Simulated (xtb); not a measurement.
# C3H5NO (SMILES OC1=NCC1), step by step

Wanted: a geometry optimisation (GFN2-xTB), then the harmonic vibrations of C3H5NO. 

The calculation is run with xtb 6.7.1.

2 further runs of the same task are left out: 2 set aside as unsound or not needed.

## (1) The system as given

The species is C3H5NO (10 atoms), meant as a singlet with charge 0. SMILES: `OC1=NCC1`. Geometry: a rough force-field guess. This is one conformer, not always the lowest. The run starts from this shape.

Bond lengths: O1–C2 1.261 Å, C2–N3 1.289 Å, N3–C4 1.562 Å, C2–C5 1.481 Å, C4–C5 1.497 Å, O1–H6 1.019 Å, C4–H7 1.056 Å, C4–H8 1.101 Å, C5–H9 1.146 Å, C5–H10 1.093 Å. Some angles: O1–C2–N3 130.2°, O1–C2–C5 130.9°, N3–C2–C5 98.9°, C2–N3–C4 89.0°, N3–C4–C5 87.1°, C2–C5–C4 84.8°, C2–O1–H6 110.2°, N3–C4–H7 113.9°, N3–C4–H8 108.1°, C5–C4–H7 119.6°.

## (2) A geometry optimisation at GFN2-xTB (run 1)

Input file xcontrol:

```
$chrg 0
$spin 0
$end
```

Input file coord:

```
$coord
     -1.956622429438      3.376184694256     -0.215239805595  o
     -0.944674089700      1.221707939571     -0.305946659577  c
     -1.366649933329     -0.651388595159     -1.805444339467  n
      0.817117576288     -2.136146411277     -0.485470641416  c
      1.099064714082      0.092029662269      1.236069858118  c
     -3.303619211071      3.537378332687     -1.580944875862  h
      2.311890940867     -2.630876710704     -1.710013170174  h
      0.001322808287     -3.826506429755      0.411393377331  h
      0.578634139360     -0.139650760610      3.324595171054  h
      2.920382752997      1.060703273752      1.136670263962  h
$end
```

Launch:

```bash
$ xtb coord --wbo -o vtight --gfn 2 -I xcontrol -P 1 > coord.out
```

What it wrote:

```text
* xtb version 6.7.1
[...]
          :  # basis functions                  25          :
[...]
          :  # electrons                        28          :
[...]
          :  Hamiltonian                  GFN2-xTB          :
[...]
          :  net charge                          0          :
          :  unpaired electrons                  0          :
[...]
   *** convergence criteria satisfied after 10 iterations ***
[...]
   *** GEOMETRY OPTIMIZATION CONVERGED AFTER 9 ITERATIONS ***
[...]
   *** convergence criteria satisfied after 3 iterations ***
[...]
         ::                     SUMMARY                     ::
         :::::::::::::::::::::::::::::::::::::::::::::::::::::
         :: total energy             -15.918316223216 Eh    ::
         :: gradient norm              0.000041472786 Eh/a0 ::
         :: HOMO-LUMO gap              4.376186309014 eV    ::
         ::.................................................::
         :: SCC energy               -16.093561083392 Eh    ::
         :: -> isotropic ES            0.032282321042 Eh    ::
         :: -> anisotropic ES          0.001441717997 Eh    ::
         :: -> anisotropic XC          0.009145043726 Eh    ::
         :: -> dispersion             -0.004684694663 Eh    ::
         :: repulsion energy           0.175244860176 Eh    ::
         :: add. restraining           0.000000000000 Eh    ::
         :: total charge              -0.000000000000 e     ::
         :::::::::::::::::::::::::::::::::::::::::::::::::::::
[...]
        14        2.0000           -0.3778308             -10.2813 (HOMO)
        15                         -0.2170089              -5.9051 (LUMO)
[...]
     #   Z          covCN         q      C6AA      α(0)
     1   8 o        1.659    -0.366    20.192     6.066
     2   6 c        3.289     0.249    21.538     7.452
     3   7 n        1.970    -0.337    29.572     8.065
     4   6 c        4.274     0.021    20.141     6.374
     5   6 c        3.953    -0.084    22.023     6.668
     6   1 h        0.805     0.327     0.644     1.260
     7   1 h        0.925     0.041     2.430     2.438
     8   1 h        0.925     0.041     2.430     2.438
     9   1 h        0.925     0.053     2.279     2.361
    10   1 h        0.925     0.053     2.279     2.361
[...]
     #   Z sym  total        # sym  WBO       # sym  WBO       # sym  WBO
 ---------------------------------------------------------------------------
     1   8 o    2.192 --     2 c    1.134     6 h    0.868     3 n    0.148
     2   6 c    3.933 --     3 n    1.722     1 o    1.134     5 c    1.010
     3   7 n    2.944 --     2 c    1.722     4 c    1.001     1 o    0.148
     4   6 c    3.982 --     3 n    1.001     5 c    0.993     8 h    0.973
                             7 h    0.973
     5   6 c    3.990 --     2 c    1.010     4 c    0.993    10 h    0.964
                             9 h    0.964
     6   1 h    0.893 --     1 o    0.868
     7   1 h    0.998 --     4 c    0.973
     8   1 h    0.998 --     4 c    0.973
     9   1 h    0.997 --     5 c    0.964
    10   1 h    0.997 --     5 c    0.964
 ---------------------------------------------------------------------------
[...]
molecular dipole:
                 x           y           z       tot (Debye)
 q only:        0.072       0.153       0.168
   full:        0.195       0.230       0.349       1.172
molecular quadrupole (traceless):
[...]
          | TOTAL ENERGY              -15.918316223216 Eh   |
          | GRADIENT NORM               0.000041472786 Eh/α |
          | HOMO-LUMO GAP               4.376186309014 eV   |
           -------------------------------------------------
[...]
```

Standard error:

```text
normal termination of xtb
```

Run time: 0.084 s. Hardware: 1 thread of Intel Xeon Platinum 8259CL at 2.50GHz (Skylake/Cascade Lake), shared host.

Steps, from the record of the run:

```
step  energy from the first frame kept (eV)
   0                                 0.0000
   1                                -0.2882
   2                                -0.3432
   3                                -0.3470
   4                                -0.3473
   5                                -0.3473
   6                                -0.3474
   7                                -0.3474
   8                                -0.3474
```

After the run. Bond lengths: O1–C2 1.325 Å, C2–N3 1.284 Å, N3–C4 1.480 Å, C2–C5 1.493 Å, C4–C5 1.550 Å, O1–H6 0.968 Å, C4–H7 1.088 Å, C4–H8 1.088 Å, C5–H9 1.088 Å, C5–H10 1.088 Å. Some angles: O1–C2–N3 130.4°, O1–C2–C5 130.2°, N3–C2–C5 99.4°, C2–N3–C4 90.8°, N3–C4–C5 88.9°, C2–C5–C4 80.8°, C2–O1–H6 109.2°, N3–C4–H7 112.4°, N3–C4–H8 112.4°, C5–C4–H7 115.7°.

## (3) The harmonic vibrations at GFN2-xTB (run 2)

Input file coord:

```
$coord
     -2.044494694233      3.436410265848     -0.244587252310  o
     -0.921770609070      1.200070575444     -0.320516447998  c
     -1.271483325693     -0.685195795528     -1.807050606673  n
      0.712842488731     -2.146842261142     -0.484582470138  c
      1.125464188043      0.135266596001      1.303306313632  c
     -3.300463368443      3.525246290967     -1.570872635618  h
      2.294089720773     -2.614209326285     -1.713830416946  h
     -0.024982179368     -3.850789410456      0.399714869881  h
      0.636195197117     -0.165445522211      3.276766202840  h
      2.951430953224      1.068923582395      1.167302724443  h
$end
```

Launch:

```bash
$ xtb coord --gfn 2 --hess -c 0 -u 0 --wbo -P 1 > out.txt 2> xtb.err
```

What it wrote (excerpt; [...] marks lines left out):

```text
* xtb version 6.7.1
[...]
          :  # basis functions                  25          :
[...]
          :  # electrons                        28          :
[...]
          :  Hamiltonian                  GFN2-xTB          :
[...]
          :  net charge                          0          :
          :  unpaired electrons                  0          :
[...]
   *** convergence criteria satisfied after 10 iterations ***
[...]
         ::                     SUMMARY                     ::
         :::::::::::::::::::::::::::::::::::::::::::::::::::::
         :: total energy             -15.918316223133 Eh    ::
         :: gradient norm              0.000044250174 Eh/a0 ::
         :: HOMO-LUMO gap              4.376191750280 eV    ::
         ::.................................................::
         :: SCC energy               -16.093562137283 Eh    ::
         :: -> isotropic ES            0.032281588837 Eh    ::
         :: -> anisotropic ES          0.001441693495 Eh    ::
         :: -> anisotropic XC          0.009145092013 Eh    ::
         :: -> dispersion             -0.004684696573 Eh    ::
         :: repulsion energy           0.175245914150 Eh    ::
         :: add. restraining           0.000000000000 Eh    ::
         :: total charge              -0.000000000000 e     ::
         :::::::::::::::::::::::::::::::::::::::::::::::::::::
[...]
        14        2.0000           -0.3778303             -10.2813 (HOMO)
        15                         -0.2170082              -5.9051 (LUMO)
[...]
molecular dipole:
                 x           y           z       tot (Debye)
 q only:        0.072       0.153       0.168
   full:        0.195       0.230       0.349       1.172
molecular quadrupole (traceless):
[...]
          | TOTAL ENERGY              -15.918316223166 Eh   |
          | TOTAL ENTHALPY            -15.834538756798 Eh   |
          | TOTAL FREE ENERGY         -15.867207553110 Eh   |
          | GRADIENT NORM               0.000043410668 Eh/α |
[...]
```

Standard error:

```text
normal termination of xtb
```

Run time: 0.29 s. Hardware: 1 thread of Intel Xeon Platinum 8259CL at 2.50GHz (Skylake/Cascade Lake), shared host.

## (4) Outcome

```
                                       quantity          value
       run 1, GFN2-xTB: total energy at the end   -15.91832 Eh
                 run 1, GFN2-xTB: dipole moment         1.17 D
                   run 1, GFN2-xTB: HOMO energy      -10.28 eV
                   run 1, GFN2-xTB: LUMO energy       -5.91 eV
                 run 1, GFN2-xTB: HOMO–LUMO gap        4.38 eV
             run 1, GFN2-xTB: dispersion energy  -12.30 kJ/mol
run 1, GFN2-xTB: mean polarisability (D4 model)     45.5 bohr³
    run 2, GFN2-xTB: lowest harmonic wavenumber       240 cm⁻¹
   run 2, GFN2-xTB: highest harmonic wavenumber      3475 cm⁻¹
             run 2, GFN2-xTB: zero-point energy   205.5 kJ/mol
```

What this shows: The optimisation (run 1, GFN2-xTB) took 9 steps and changed the energy by -0.347 eV. Mulliken charges (run 1, GFN2-xTB) run from -0.37 on O1 to +0.33 on H6. All 24 modes (run 2, GFN2-xTB) are real, so the shape is a minimum at this level. Mulliken charges (run 2, GFN2-xTB) run from -0.37 on O1 to +0.33 on H6.
